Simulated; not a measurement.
Job for the program: R-RI-MP2/aug-cc-pV(Q+d)Z on SiH4 (SMILES [SiH4]). Files ending in .json are basis or fitting sets from the Basis Set Exchange.

Input:
```yaml
crystal:
  periodic: [false, false, false]
  atoms:
    - {symbol: Si, position_ang: [-0.01941855, 0.30518365, 0.28513973]}
    - {symbol: H, position_ang: [-1.49070414, 0.40063928, 0.41075647]}
    - {symbol: H, position_ang: [0.43566956, -1.01323627, 0.77953210]}
    - {symbol: H, position_ang: [0.61669308, 1.37665619, 1.08327955]}
    - {symbol: H, position_ang: [0.36471552, 0.45689561, -1.13688620]}
basis:
  gaussian:
    orbitals: aug-cc-pV_Q+d_Z.json
    fitting: {mean_field: def2-universal-JKFIT, correlation: aug-cc-pVQZ-RIFIT.json}
magnetization: {spin_polarized: false}
correlation: {method: mp2, electrons: outside_noble_gas}
scf: {lower_state_search: off}
```

The log:

```
WARN dft: RAYON_NUM_THREADS=1 ignored (pool sized by the plan → 1); use --threads N
Functional definition: HF
these checks for a lower state are left out or cut short: stability, starts, cluster_reference, orbital_swaps, neighbouring_geometries, increment
integrals: 0.20 GiB planned
200 factors; integrals over basis functions are off by at most 6.2e0 eV
mean field: 0.33 GiB planned
mean field evaluation 1: about -7925.1087 eV, gradient 1.0e1 eV
mean field evaluation 2: about -7925.7226 eV, gradient 3.2e0 eV
mean field evaluation 4: about -7925.7959 eV, gradient 8.6e-2 eV
mean field -7925.79591767 eV, -291.2676276770 hartree, gradient 1.1e-6 eV, S^2 0.000000; 0 other end points of the search recorded, 0 dependent functions left out
5 core orbitals not correlated
514 factors; their error is unknown
reference -7925.79591767 eV, -291.2676276770 hartree; 4, 4 occupied and 264, 264 virtual orbitals, 514 factors
second order -4.18802192 eV of doubles, -0.00000000 eV of singles
Total energy: -7929.98393959 eV, -291.4215346438 hartree
Checks for a lower state left out: stability, starts, cluster_reference, orbital_swaps, neighbouring_geometries, increment
```

The run converged.

Cost: around 1.0 core-seconds (rough).
